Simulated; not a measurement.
Input file for the program: R-BLYP/def2-TZVPPD on CH3F (SMILES CF). Files ending in .json are basis or fitting sets from the Basis Set Exchange.

Input:
```yaml
crystal:
  periodic: [false, false, false]
  atoms:
    - {symbol: C, position_ang: [-0.23193803, 0.52333371, 0.46189493]}
    - {symbol: F, position_ang: [1.06119503, 0.13771344, 0.82245860]}
    - {symbol: H, position_ang: [-0.80462488, 0.70245050, 1.37047248]}
    - {symbol: H, position_ang: [-0.16614723, 1.43274568, -0.13618579]}
    - {symbol: H, position_ang: [-0.68070591, -0.28023883, -0.12286077]}
basis:
  gaussian:
    orbitals: def2-TZVPPD.json
hamiltonian:
  xc: {name: BLYP}
scf: {lower_state_search: off}
```

It printed:

```
WARN dft: RAYON_NUM_THREADS=2 ignored (pool sized by the plan → 2); use --threads N
Functional definition: BLYP
these checks for a lower state are left out or cut short: stability, starts, cluster_reference, orbital_swaps, neighbouring_geometries, increment
integrals: 0.02 GiB planned
548 factors; their error is unknown
mean field: 0.30 GiB planned
mean field evaluation 1: about -3799.2167 eV, gradient 4.4e1 eV
mean field evaluation 2: about -3795.2352 eV, gradient 6.0e1 eV
mean field evaluation 4: about -3803.4273 eV, gradient 5.2e0 eV
mean field evaluation 8: about -3803.4477 eV, gradient 4.7e-2 eV
mean field evaluation 16: about -3803.4477 eV, gradient 2.3e-6 eV
mean field -3803.44774755 eV, -139.7741266529 hartree, gradient 2.3e-6 eV, S^2 0.000000; 0 other end points of the search recorded, 0 dependent functions left out
reference -3803.44804241 eV, -139.7741374890 hartree; 9, 9 occupied and 119, 119 virtual orbitals, 548 factors
Total energy: -3803.44804241 eV, -139.7741374890 hartree
Checks for a lower state left out: stability, starts, cluster_reference, orbital_swaps, neighbouring_geometries, increment
```

Self-consistency was reached.

Cost: about 0.7 core-seconds (a rough figure).
